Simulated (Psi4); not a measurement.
# BHO2 (oxoborinic acid): MP2/def2-TZVPP

Aim: the vertical ionisation energy of BHO2 (oxoborinic acid) at MP2/def2-TZVPP, from 2 runs. 

The results are computed with Psi4 1.11.

2 further runs of the same task are left out: 2 set aside as unsound or not needed.

## 1. The structure to begin with

The species is BHO2 (4 atoms), meant as a singlet with charge 0. As SMILES, `O=BO`. Geometry: relaxed at PBE0-D4/def2-TZVP.

Bond lengths: O1–B2 1.210 Å, B2–O3 1.322 Å, O3–H4 0.960 Å. Angles: O1–B2–O3 177.5°, B2–O3–H4 117.0°.

## 2. A single-point energy at MP2/def2-TZVPP

Input file calc.dat:

```
memory 1600 MB

molecule {
  0 1
  O     -1.555100     0.523500     0.428500
  B     -0.423900     0.132000     0.248600
  O      0.816700    -0.302000     0.108600
  H      1.162300    -0.353500    -0.785700
  symmetry c1
}

set {
  puream true
  e_convergence 1e-09
  d_convergence 1e-08
  scf_type pk
  num_frozen_docc 3
  mp2_type conv
}

energy_value, wavefunction = energy("mp2/def2-TZVPP", return_wfn=True)
```

On the command line:

```bash
psi4 -i calc.dat -o calc.out -n 1
```

calc.out:

```text
[...]
  Running in c1 symmetry.
[...]
  Nuclear repulsion =   54.005576575383920
[...]
  Multiplicity = 1
[...]
  Nalpha       = 11
  Nbeta        = 11
[...]
    Number of basis functions: 107
[...]
   @RHF iter   1:  -175.00010630981510   -1.04047e+00   6.17760e-03 ADIIS/DIIS
[...]
   @RHF iter  12:  -175.16092933287089   -6.48015e-12   4.16704e-09 DIIS
[...]
    Orbital Energies [Eh]
    ---------------------
    Doubly Occupied:
       1A    -20.640047     2A    -20.536516     3A     -7.670205
       4A     -1.439953     5A     -1.310195     6A     -0.821938
       7A     -0.662157     8A     -0.625173     9A     -0.608433
      10A     -0.497671    11A     -0.491757
[...]
  @RHF Final Energy:  -175.16092933287089
   => Energetics <=
    Nuclear Repulsion Energy =             54.0055765753839196
    One-Electron Energy =                -347.7249225617346156
    Two-Electron Energy =                 118.5584166534797959
    Total Energy =                       -175.1609293328708645
[...]
 Multipole Moments:
 ------------------------------------------------------------------------------------
     Multipole            Electronic (a.u.)      Nuclear  (a.u.)        Total (a.u.)
 ------------------------------------------------------------------------------------
 L = 1.  Multiply by 2.5417464519 to convert [e a0] to [Debye]
 Dipole X            :         -0.1252687            1.4880401            1.3627714
 Dipole Y            :          0.0350774           -0.4555203           -0.4204429
 Dipole Z            :          0.1217372           -0.9694934           -0.8477562
 Magnitude           :                                                    1.6590988
[...]
	SCS-MP2 Total Energy (a.u.)        :  -175.70468021727939
	SOS-MP2 Total Energy (a.u.)        :  -175.65638928252955
	SCSN-MP2 Total Energy (a.u.)       :  -175.41590546835013
[...]
	SOS-PI-MP2 Total Energy (a.u.)     :  -175.73896594080600
[...]
	MP2 Total Energy (a.u.)            :  -175.71868542850265
[...]
```

Run time: 13 s. Hardware: 1 thread of AMD EPYC 7R43 (Zen 3), shared host; peak memory 0.71 GiB.

## 3. The doublet cation at the same level

Input file calc.py:

```python
import psi4

psi4.set_memory('1600 MB')
psi4.set_num_threads(1)
psi4.core.set_output_file('bho2.out', False)

mol = psi4.geometry("""
1 2
O     -1.555100     0.523500     0.428500
B     -0.423900     0.132000     0.248600
O      0.816700    -0.302000     0.108600
H      1.162300    -0.353500    -0.785700
units angstrom
symmetry c1
""")

options = {'basis': 'def2-TZVPP', 'reference': 'uhf', 'puream': True, 'e_convergence': 1e-09, 'd_convergence': 1e-08, 'scf_type': 'pk', 'num_frozen_docc': 3, 'mp2_type': 'conv', 'maxiter': 200}
psi4.set_options(options)

result = psi4.energy('mp2')
print(f'mp2 energy: {result:.10f} Eh')
```

On the command line:

```bash
python calc.py
```

bho2.out:

```text
[...]
  Running in c1 symmetry.
[...]
  Nuclear repulsion =   54.005576575383920
[...]
  Multiplicity = 2
[...]
  Nalpha       = 11
  Nbeta        = 10
[...]
    Number of basis functions: 107
[...]
   @UHF iter   1:  -174.62562556096432   -6.65985e-01   3.95210e-03 ADIIS/DIIS
[...]
   @UHF iter  17:  -174.76588531846451   -4.97380e-12   5.52455e-09 DIIS
[...]
   @S^2 Observed:                7.598840403E-01
[...]
    Orbital Energies [Eh]
    ---------------------
    Alpha Occupied:
       1A    -21.000931     2A    -20.923490     3A     -8.050235
       4A     -1.805902     5A     -1.713096     6A     -1.092876
       7A     -1.048634     8A     -1.047607     9A     -0.966488
      10A     -0.903953    11A     -0.876063
    Alpha Virtual:
      12A     -0.148373    13A     -0.103492    14A     -0.101398
      15A     -0.047371    16A      0.007561    17A      0.013548
      18A      0.054654    19A      0.101434    20A      0.227316
      21A      0.237330    22A      0.280651    23A      0.313243
      24A      0.314988    25A      0.377222    26A      0.421273
[...]
  @UHF Final Energy:  -174.76588531846451
   => Energetics <=
    Nuclear Repulsion Energy =             54.0055765753839196
    One-Electron Energy =                -340.0512356148530557
    Two-Electron Energy =                 111.2797737210046023
    Total Energy =                       -174.7658853184645125
  UHF NO Occupations:
  HONO-2 :    9  A 1.9984211
  HONO-1 :   10  A 1.9979392
[...]
 Multipole Moments:
 ------------------------------------------------------------------------------------
     Multipole            Electronic (a.u.)      Nuclear  (a.u.)        Total (a.u.)
 ------------------------------------------------------------------------------------
 L = 1.  Multiply by 2.5417464519 to convert [e a0] to [Debye]
 Dipole X            :         -1.1780441            1.4880401            0.3099960
 Dipole Y            :          0.4032608           -0.4555203           -0.0522595
 Dipole Z            :          0.2419276           -0.9694934           -0.7275657
 Magnitude           :                                                    0.7925783
[...]
	SCS-MP2 Total Energy (a.u.)        :  -175.24053952211355
	SOS-MP2 Total Energy (a.u.)        :  -175.20000620919984
	SCSN-MP2 Total Energy (a.u.)       :  -174.97990121064896
[...]
	SOS-PI-MP2 Total Energy (a.u.)     :  -175.27235969098908
[...]
	MP2 Total Energy (a.u.)            :  -175.24925266615179
[...]
```

Standard output:

```text
Memory set to   1.490 GiB by Python driver.
  Threads set to 1 by Python driver.
mp2 energy: -175.2492526662 Eh
```

It took 18 s on 1 thread of AMD EPYC 7R43 (Zen 3), shared host; peak memory 0.72 GiB.

## 4. Results

At MP2/def2-TZVPP, 3 core orbitals frozen:

| quantity | value |
| --- | --- |
| singlet BHO2: total energy | -175.71869 Eh |
| singlet BHO2: HOMO energy (Hartree–Fock orbitals) | -13.38 eV |
| singlet BHO2: LUMO energy (Hartree–Fock orbitals) | 2.02 eV |
| singlet BHO2: HOMO–LUMO gap (Hartree–Fock orbitals) | 15.40 eV |
| singlet BHO2: correlation energy (3 core orbitals frozen) | -557.8 mEh |
| doublet cation: total energy | -175.24925 Eh |
| doublet cation: HOMO energy (Hartree–Fock orbitals) (highest over α and β) | -23.27 eV |
| doublet cation: LUMO energy (Hartree–Fock orbitals) (lowest over α and β) | -8.96 eV |
| doublet cation: correlation energy (3 core orbitals frozen) | -483.4 mEh |
| doublet cation: ⟨S²⟩ of the reference determinant | 0.760 |
| vertical ionisation energy (to the doublet cation) | 12.774 eV |

What this shows: The vertical ionisation energy comes to 12.77 eV (295 kcal/mol).
